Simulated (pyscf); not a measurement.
**Substitution at O: `[CH3][O]` [doublet] + `[CH3][OH]` → `[CH3][O][OH]` + `[CH3]` [doublet]**

Gas phase, doublet surface, charge 0. Bonds broken: O3–C7. Bonds formed: O2–O3. Optimised with ωB97X-D3(BJ)/def2-SVP in PySCF.

Transition state (Å):

```xyz
11

C      1.1376    -0.5745    -0.8325
O      0.2354     0.1093    -1.6420
O     -0.5588     1.0600    -0.6031
H      1.7004    -1.2410    -1.5090
H      0.6314    -1.1944    -0.0684
H      1.8529     0.1051    -0.3316
C     -1.3844     2.1275     0.9361
H     -1.1129     1.4694    -1.2841
H     -1.1396     3.1526     0.6452
H     -2.4320     1.8203     0.8764
H     -0.7900     1.6903     1.7401
```

One imaginary mode, 929i cm⁻¹; descent along it reached the two sides named, in the forms told below.

| bond | change | reactant side (Å) | saddle | product side |
|---|---|---|---|---|
| O3–C7 | breaks | 1.405 | 2.047 | 3.1 |
| O2–O3 | forms | 2.9 | 1.617 | 1.412 |

Electronic energies relative to the separated reactants (eV):

```tsv
level	barrier	reaction energy
ωB97X-D3(BJ)/def2-TZVP	2.79	+2.24
PBE/def2-TZVP	2.18	+2.09
r²SCAN/def2-TZVP	2.30	+2.10
B3LYP-D3(BJ)/def2-TZVP	2.48	+2.20
PBE0-D3(BJ)/def2-TZVP	2.63	+2.23
M06-2X/def2-TZVP	2.82	+2.23
ωB97M-D3(BJ)/def2-TZVP	2.74	+2.22
HF/def2-TZVP	3.45	+2.72
```

With ωB97M-D3(BJ)/def2-TZVP energies and thermal terms (ideal gas, 1 atm, RRHO with modes under 100 cm⁻¹ raised to 100, one conformer, R ln 2 for rigid chiral ones), in eV:

| T (K) | ΔH‡ | ΔG‡ | ΔH | ΔG |
|---|---|---|---|---|
| 298 | 2.71 | 3.11 | +2.15 | +2.16 |
| 600 | 2.76 | 3.49 | +2.19 | +2.15 |
| 900 | 2.81 | 3.85 | +2.21 | +2.13 |
| 1200 | 2.84 | 4.19 | +2.22 | +2.10 |

On the reactant side the descent ends in a complex (not fully relaxed), 0.23 eV under the separated species and 3.02 eV under the saddle at ωB97X-D3(BJ)/def2-TZVP. The same reactants have a lower exit, to H₂C=O + H• + H₃C–OH (no saddle counted: cutting one bond, which may have a small barrier of its own, costs +1.20 eV at ωB97M-D3(BJ), against +2.74 eV here). H₃C–O• lies 0.30 eV over its isomer •H₂C–OH, and others may lie lower still (electronic energy, ωB97M-D3(BJ)). H₃C–O–OH lies 2.76 eV over its isomer HO–CH₂–OH, and others may lie lower still (electronic energy, ωB97M-D3(BJ)). This is the saddle that the search found; another between the same sides may lie lower. The angle at the attacked O is 171°. The orbital near-degeneracy of the XH₃O or XH₃S radical is left out.
